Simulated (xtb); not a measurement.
xtb input (GFN2-xTB):

```bash
xtb mol.xyz --gfn 2 --sp --chrg -1 --uhf 0
```
mol.xyz:
```
5

C     -0.01391223     1.10555582     0.01242075
S      0.00131840    -0.69162862    -0.00793970
H      1.03361851     1.42417014     0.04011488
H     -0.50619286     1.49393861     0.90330915
H     -0.46504668     1.51461421    -0.89091335
```

End of the output:

```
         :::::::::::::::::::::::::::::::::::::::::::::::::::::
         ::                     SUMMARY                     ::
         :::::::::::::::::::::::::::::::::::::::::::::::::::::
         :: total energy              -7.102599217428 Eh    ::
         :: gradient norm              0.015629156395 Eh/a0 ::
         :: HOMO-LUMO gap              4.339519860050 eV    ::
         ::.................................................::
         :: SCC energy                -7.161215045040 Eh    ::
         :: -> isotropic ES            0.146351098851 Eh    ::
         :: -> anisotropic ES          0.001361286998 Eh    ::
         :: -> anisotropic XC          0.007477814960 Eh    ::
         :: -> dispersion             -0.001949347643 Eh    ::
         :: repulsion energy           0.058615827612 Eh    ::
         :: add. restraining           0.000000000000 Eh    ::
         :: total charge              -1.000000000000 e     ::
         :::::::::::::::::::::::::::::::::::::::::::::::::::::

           -------------------------------------------------
          |                Property Printout                |
           -------------------------------------------------

    * Orbital Energies and Occupations

         #    Occupation            Energy/Eh            Energy/eV
      -------------------------------------------------------------
         1        2.0000           -0.4343836             -11.8202
         2        2.0000           -0.3954227             -10.7600
         3        2.0000           -0.2987197              -8.1286
         4        2.0000           -0.2948469              -8.0232
         5        2.0000           -0.2271571              -6.1813
         6        2.0000           -0.0888325              -2.4173
         7        2.0000           -0.0879254              -2.3926 (HOMO)
         8                          0.0715490               1.9469 (LUMO)
         9                          0.2418648               6.5815
        10                          0.2424912               6.5985
        11                          0.2635585               7.1718
        12                          0.2643372               7.1930
        13                          0.3383869               9.2080
        14                          0.4053383              11.0298
        15                          0.4296915              11.6925
        16                          0.5649750              15.3738
Note: The following floating-point exceptions are signalling: IEEE_DENORMAL
normal termination of xtb
      -------------------------------------------------------------
                  HL-Gap            0.1594744 Eh            4.3395 eV
             Fermi-level           -0.0081882 Eh           -0.2228 eV

     #   Z          covCN         q      C6AA      α(0)
     1   6 C        3.744     0.058    19.677     6.328
     2  16 S        0.971    -0.924   183.926    22.938
     3   1 H        0.924    -0.043     3.929     3.100
     4   1 H        0.925    -0.045     3.981     3.120
     5   1 H        0.925    -0.045     3.981     3.120

 Mol. C6AA /au·bohr⁶  :        572.263603
 Mol. C8AA /au·bohr⁸  :      19396.534879
 Mol. α(0) /au        :         38.606422

Wiberg/Mayer (AO) data.
largest (>0.10) Wiberg bond orders for each atom

 ---------------------------------------------------------------------------
     #   Z sym  total        # sym  WBO       # sym  WBO       # sym  WBO
 ---------------------------------------------------------------------------
     1   6 C    3.987 --     2 S    1.024     3 H    0.989     4 H    0.987
                             5 H    0.987
     2  16 S    1.055 --     1 C    1.024
     3   1 H    0.998 --     1 C    0.989
     4   1 H    0.998 --     1 C    0.987
     5   1 H    0.998 --     1 C    0.987
 ---------------------------------------------------------------------------

Topologies differ in total number of bonds
Writing topology from bond orders to xtbtopo.mol

molecular dipole:
                 x           y           z       tot (Debye)
 q only:       -0.005       0.954       0.011
   full:       -0.000       1.651       0.019       4.196
molecular quadrupole (traceless):
                xx          xy          yy          xz          yz          zz
 q only:        1.076       0.014      -2.121       0.001      -0.036       1.046
  q+dip:        1.916      -0.035      -3.933      -0.003      -0.069       2.017
   full:        1.336      -0.024      -2.722      -0.001      -0.048       1.386

           -------------------------------------------------
          | TOTAL ENERGY               -7.102599217428 Eh   |
          | GRADIENT NORM               0.015629156395 Eh/α |
          | HOMO-LUMO GAP               4.339519860050 eV   |
           -------------------------------------------------

------------------------------------------------------------------------
------------------------------------------------------------------------
 total:
 SCF:
```

This state (charge -1, singlet) is run at the relaxed geometry of the species with charge 0 and multiplicity 2.
